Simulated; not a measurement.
Breaking the C1–F2 bond in CF (multiplicity 2 held). Energies count from the point at 1.275 Å.


R- and RO- levels are restricted; in cc, def2 and unpolarised 6-31G sets they are followed outwards from rest. Unrestricted levels (U-) break spin symmetry where that is lower. Active spaces are followed from rest. Levels need not reach the same state.

Correlated levels freeze the cores.

The values were computed with Gaussian orbitals. Each number belongs to the level named beside it.

Question: Give the energy at R = 5.102 Å at the level RO-HF/cc-pVDZ.

Answer: 240.3 kcal/mol

Question: What energy at R = 5.102 Å does U-MP2/cc-pVDZ give?

Answer: 122.9 kcal/mol

Question: Estimate the energy at R = 5.102 Å that FIC-MRCISD+Q on CASSCF(11,8)/cc-pVDZ returns for this input.

Answer: 115.3 kcal/mol

Doubts at one or more of the structures used: a restricted determinant that unrestricted orbitals would lower (RO-HF/cc-pVDZ); a spin-contaminated determinant (U-MP2/cc-pVDZ).
